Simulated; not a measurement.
CH2Cl2, charge -1, doublet, at the geometry of the source list (a state made from the parent by changing its charge; the spin is typed, not shown lowest) (a gas-phase anion, which may not be bound at this level). Base run: CCSD(T)/cc-pVTZ.

Input for the program:
Input:
```yaml
crystal:
  periodic: [false, false, false]
  atoms:
    - {symbol: Cl, position_ang: [-1.44920000, 0.86250000, -0.04120000]}
    - {symbol: C, position_ang: [-0.00220000, -0.15550000, 0.00900000]}
    - {symbol: Cl, position_ang: [1.47330000, 0.81980000, -0.05570000]}
    - {symbol: H, position_ang: [-0.00570000, -0.71150000, 0.94580000]}
    - {symbol: H, position_ang: [-0.01620000, -0.81530000, -0.85780000]}
basis:
  gaussian:
    orbitals: cc-pVTZ
total_charge: -1
magnetization: {spin_polarized: true, initial_magnetization: 1}
correlation: {method: ccsd_t}
```

Variants of this job, named by their change:

```
change                                                             ΔE vs base (kcal/mol)  MP2 correlation (Eh)  CC correlation without the perturbative part (Eh)  basis functions  core-seconds (rough)
-----------------------------------------------------------------  ---------------------  --------------------  -------------------------------------------------  ---------------  --------------------
base                                                                               0.000              -0.58527                                           -0.61717              126                   100
method = rpa                                                                      -24.34                     -                                                  -              126                    10
fitting = cc-pVTZ-JKFIT (mean field), cc-pVTZ-RIFIT (correlation)                 -0.483              -0.58518                                           -0.61800              126                    80
reference functional = pbe0                                                         2.94                     -                                           -0.62701              126                    80
method = mp2                                                                       37.45              -0.58527                                                  -              126                    10
diis_vectors = 2                                                                   0.000              -0.58527                                           -0.61717              126                   100
method = ccsd                                                                      17.44              -0.58527                                           -0.61717              126                    80
lower_state_search = off                                                           0.000              -0.58527                                           -0.61717              126                    60
electrons = outside_noble_gas                                                      0.000              -0.58527                                           -0.61717              126                   100
method = bccd                                                                      17.81              -0.58527                                           -0.61658              126                    80
```

A gas-phase anion may not be bound at this level; its values then depend on the basis.
